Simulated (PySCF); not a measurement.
# UMP2/STO-3G run of [BNH4]− (SMILES [BH2-]N)

Aim: the vertical doublet–quartet gap of [BNH4]− at UMP2/STO-3G, from 2 runs. 

Program for the calculation: PySCF 2.14.0.

7 further runs of the same task are left out: 7 set aside as unsound or not needed.

## Step 1: The structure to begin with

[BNH4]−: 6 atoms, total charge -1, spin state doublet. As SMILES, `[BH2-]N`. Geometry: relaxed at GFN2-xTB.

Bond lengths: B1–N2 1.573 Å, B1–H3 1.274 Å, B1–H4 1.250 Å, N2–H5 1.029 Å, N2–H6 1.021 Å. Angles: B1–N2–H5 111.6°, B1–N2–H6 108.4°, N2–B1–H3 113.0°, N2–B1–H4 110.8°, H5–N2–H6 104.9°, H3–B1–H4 110.4°.

## Step 2: A single-point energy at UMP2/STO-3G

run.py

```python
from pyscf import gto, scf, mp

system = gto.M(
    atom='''
B     -0.773276    -1.293272     0.342475
N     -0.330910     1.641945     0.186176
H      1.172084    -2.500240     1.084514
H     -1.526351    -2.139057    -1.729761
H      0.559775     2.142968    -1.467146
H      0.898678     2.147655     1.583723
''',
    max_memory=1860,
    unit='bohr',
    charge=-1,
    spin=1,
    verbose=3,
    basis='sto-3g',
)

hf = scf.UHF(system)
hf.conv_tol = 1e-10
hf.kernel()
if not hf.converged:
    hf = hf.newton().run(hf.mo_coeff, hf.mo_occ)

pt = mp.MP2(hf, frozen=2).run()
e_final = pt.e_tot
print('Final energy', e_final)
```

Started as:

```sh
$ OMP_NUM_THREADS=1 python run.py
```

The program printed:

```text
converged SCF energy = -80.2093086585355  <S^2> = 0.7561477  2S+1 = 2.0061383
E(UMP2) = -80.2845799880201  E_corr = -0.075271329484577
E(SCS-UMP2) = -80.2942020620627  E_corr = -0.0848934035271872
Final energy -80.2845799880201
```

Wall time 0.83 s (1 thread of Arm Neoverse V1, shared host); peak memory 0.12 GiB.

## Step 3: The quartet at the same level

run.py

```python
from pyscf import gto, scf, mp

mol = gto.Mole()
mol.atom = '''
B   -0.409200  -0.684370   0.181230
N   -0.175110   0.868880   0.098520
H    0.620240  -1.323070   0.573900
H   -0.807710  -1.131940  -0.915350
H    0.296220   1.134010  -0.776380
H    0.475560   1.136490   0.838070
'''
mol.spin = 3
mol.basis = 'sto-3g'
mol.max_memory = 1860
mol.verbose = 4
mol.charge = -1
mol.build()

mf = scf.UHF(mol)
mf.conv_tol = 1e-10
mf.kernel()
if not mf.converged:
    mf = mf.newton().run(mf.mo_coeff, mf.mo_occ)

pt = mp.MP2(mf, frozen=2).run()
e_final = pt.e_tot
print('E(%s) = %.9f' % ('MP2', e_final))
```

Started as:

```sh
$ OMP_NUM_THREADS=1 python run.py
```

The program printed:

```text
PySCF version 2.14.0

[... 41 lines left out ...]
WARN: HOMO 0.483276681037808 >= LUMO -0.225840830326254
[... 5 lines left out ...]
WARN: HOMO 0.538890966929262 >= LUMO 0.493097239715718
[... 5 lines left out ...]
WARN: HOMO 0.461188522461777 >= LUMO 0.461394913266747
[... 74 lines left out ...]
converged SCF energy = -79.786885276881  <S^2> = 3.7586824  2S+1 = 4.0043389
[... 1 line left out ...]
******** <class 'pyscf.mp.ump2.UMP2'> ********
nocc = (np.int64(8), np.int64(5)), nmo = (12, 12)
frozen orbitals 2
E(UMP2) = -79.8495088625025  E_corr = -0.0626235856215098
E(SCS-UMP2) = -79.8577607581061  E_corr = -0.0708754812251308
E_corr(same-spin) = -0.00493017867770886
E_corr(oppo-spin) = -0.057693406943801
E(MP2) = -79.849508863
```

Run time: 0.87 s. Hardware: 1 thread of Arm Neoverse V1, shared host; peak memory 0.12 GiB.

## Step 4: Outcome

At UMP2/STO-3G, 2 core orbitals frozen:

```
                                                           quantity         value
                                              doublet: total energy  -80.28458 Eh
doublet: HOMO energy (Hartree–Fock orbitals) (highest over α and β)       3.27 eV
 doublet: LUMO energy (Hartree–Fock orbitals) (lowest over α and β)      19.36 eV
               doublet: correlation energy (2 core orbitals frozen)     -75.3 mEh
                         doublet: ⟨S²⟩ of the reference determinant         0.756
                                              quartet: total energy  -79.84951 Eh
quartet: HOMO energy (Hartree–Fock orbitals) (highest over α and β)      11.89 eV
 quartet: LUMO energy (Hartree–Fock orbitals) (lowest over α and β)      14.23 eV
               quartet: correlation energy (2 core orbitals frozen)     -62.6 mEh
                         quartet: ⟨S²⟩ of the reference determinant         3.759
                   vertical energy of the quartet above the doublet     11.839 eV
```

What this shows: At this shape the quartet lies 11.84 eV (1142 kJ/mol) above the doublet. For an anion a state so high probably lies above electron detachment. In a minimal basis such a difference can be off by several eV, whatever the method. Mulliken charges (doublet) of the mean-field density run from -0.51 on N2 to +0.05 on H6; they depend strongly on the basis. The HOMO (doublet) lies at positive energy, 3.27 eV: the electron is unbound at this level or held by a compact basis; values depend on the basis. Mulliken charges (quartet) of the mean-field density run from -0.23 on H4 to -0.03 on H6. The HOMO (quartet) lies at positive energy, 11.89 eV: the electron is unbound at this level or held by a compact basis; values depend on the basis.
